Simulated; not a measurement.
Run this with the program, Python API and show what comes out.

Script `run_deck.py`:
```python
"""C4H7O2(-) through the session interface."""

import dft as az
import numpy as np
import pandas as pd

DECK = """
crystal:
  periodic: [false, false, false]
  atoms:
    - { symbol: C, position_ang: [1.8236, 0.3477, 0.6346] }
    - { symbol: O, position_ang: [1.0261, 0.484, -0.5322] }
    - { symbol: C, position_ang: [-0.0851, -0.4416, -0.5629] }
    - { symbol: C, position_ang: [-1.3849, 0.1689, -1.0063] }
    - { symbol: C, position_ang: [-1.2438, -0.3317, 0.4014] }
    - { symbol: O, position_ang: [-1.253, 0.6582, 1.4029] }
    - { symbol: H, position_ang: [1.8251, -0.6814, 1.0084] }
    - { symbol: H, position_ang: [2.8513, 0.6192, 0.3765] }
    - { symbol: H, position_ang: [1.4792, 1.0337, 1.412] }
    - { symbol: H, position_ang: [0.1358, -1.44, -0.9271] }
    - { symbol: H, position_ang: [-1.408, 1.2394, -1.1745] }
    - { symbol: H, position_ang: [-2.0112, -0.3998, -1.6797] }
    - { symbol: H, position_ang: [-1.7551, -1.2568, 0.6468] }
total_charge: -1
basis:
  gaussian:
    orbitals: def2-SVP
    point_charges: [{ charge: 0.5, position_ang: [0.0, 0.0, 6.41] }]
correlation:
  method: mp2
output:
  forces: true
"""

session = az.Session.from_yaml(DECK)
r = session.plan(threads=1).execute().report

print(f"E = {r['free_energy_ev']:.6f} eV = {r['free_energy_ev'] / 27.211386246:.7f} Ha")
print("converged:", r["converged"], " doubts:", r["published_state_doubts"] or "none")
symbols = ["C", "O", "C", "C", "C", "O", "H", "H", "H", "H", "H", "H", "H"]
print("correlation energy", round(r["free_energy_ev"] - r["reference_energy_ev"], 5), "eV")
cluster = r["correlation"].get("coupled_cluster")
if cluster:
    print("cycles", cluster["cycles"], " T1 diagnostic", round(cluster["t1_diagnostic"], 4), " largest double", round(cluster["largest_double"], 4))
field = r["mean_field"]
print("<S^2> =", round(abs(field["state"]["spin_squared"]), 4), " all-electron relativity setting:", field["relativity"])
print("passes:", field["passes"])
if "symmetry" in field:
    print("occupied orbitals by irrep:", field["symmetry"]["occupied"])

forces = np.array(r["forces_ev_ang"])
print("largest force", round(float(np.linalg.norm(forces, axis=1).max()), 4), "eV/A, rms", round(float(np.sqrt((forces ** 2).mean())), 4))
charges = r["charge_distribution"]
table = pd.DataFrame({"atom": symbols, "mulliken": charges["mulliken_charges_e"], "lowdin": charges["lowdin_charges_e"]})
print(table.round(3).to_string())
print("dipole (e A):", np.round(charges["dipole_moment_e_ang"], 4) + 0.0)
```

```console
$ python run_deck.py
E = -8323.517477 eV = -305.8836254 Ha
converged: True  doubts: none
correlation energy -25.27597 eV
<S^2> = 0.0  all-electron relativity setting: none
passes: {'evaluations': 12, 'products': 41}
largest force 5.9337 eV/A, rms 1.1697
   atom  mulliken  lowdin
0     C     0.233   0.095
1     O    -0.457  -0.021
2     C     0.086  -0.101
3     C    -0.079  -0.108
4     C     0.143  -0.124
5     O    -0.722  -0.488
6     H    -0.023  -0.038
7     H    -0.030  -0.047
8     H     0.005  -0.043
9     H    -0.044  -0.038
10    H     0.011  -0.004
11    H    -0.038  -0.027
12    H    -0.086  -0.057
dipole (e A): [ 0.7552 -0.4603 -0.6235]
```

What to keep in mind:
- The settings weren't tested for convergence.
- The geometry is a force-field or estimated start, not a minimum of this method, and the basis set is short of its limit.
- The Löwdin charges here are taken after orthogonalising the functions within each atom; they differ from plain Löwdin charges, and their signs can be unphysical.
- An ion's dipole depends on the origin; the program takes it about the centre of nuclear charge.
- External point charges are part of this input, so the results are those of the molecule in their field.
- Anions want diffuse functions, which this basis lacks.
- Finished in 3 s on 1 thread of AMD EPYC 9B45 (Zen 5), with other jobs on the host, peak memory 0.41 GiB.
